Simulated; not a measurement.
Breaking the C1–N2 bond in CH5N (SMILES CN) (multiplicity 1 held, fragments rigid). Energies count from the point at 1.462 Å.
Geometry at that point (charge 0, multiplicity 1):
```xyz
7

C     -0.7001     0.0675     0.0714
N      0.7368    -0.0489    -0.1749
H     -1.2330    -0.6314    -0.5754
H     -1.0303     1.0721    -0.1979
H     -1.0141    -0.1246     1.1067
H      1.0662    -0.9784     0.0564
H      1.2540     0.5997     0.4061
```

Restricted levels (R-, RO-) in cc, def2 and unpolarised 6-31G sets keep to the state of the molecule at rest. Active spaces are followed from a long bond inwards. Levels need not reach the same state.

Frozen-core correlation.

Codes used: unnamed code (Gaussian orbitals). Values without a source in brackets are computed.

R-PBE/cc-pVTZ gives 132.50 kcal/mol for the energy at R = 4.680 Å.

Q: How do the other levels lie against it? Give each less PBE: R-r2SCAN/cc-pVTZ, R-B3LYP/cc-pVTZ, R-wB97X-V/cc-pVTZ, R-MP2/cc-pVTZ, R-CCSD(T)/cc-pVTZ, SC-NEVPT2 on CASSCF(2,2)/cc-pVTZ, FIC-MRCISD+Q on CASSCF(2,2)/cc-pVTZ.

A: R-r2SCAN/cc-pVTZ 9.20; R-B3LYP/cc-pVTZ 13.21; R-wB97X-V/cc-pVTZ 51.84; R-MP2/cc-pVTZ -38.57; R-CCSD(T)/cc-pVTZ -50.87; SC-NEVPT2 on CASSCF(2,2)/cc-pVTZ -32.02; FIC-MRCISD+Q on CASSCF(2,2)/cc-pVTZ -35.51 kcal/mol. 3 of 7 lie above PBE; the widest gap is to R-wB97X-V/cc-pVTZ. R-CCSD(T) falls well below both multireference levels here because coupled cluster on a closed-shell reference breaks down at so long a bond: its value is a failure of the method, not the bond's true energy.

Doubts at one or more of the structures used: a restricted determinant that unrestricted orbitals would lower (R-PBE/cc-pVTZ, R-r2SCAN/cc-pVTZ, R-B3LYP/cc-pVTZ, R-wB97X-V/cc-pVTZ, R-MP2/cc-pVTZ, R-CCSD(T)/cc-pVTZ); other coupled-cluster roots lie near (R-CCSD(T)/cc-pVTZ).

The program is an electronic-structure code.
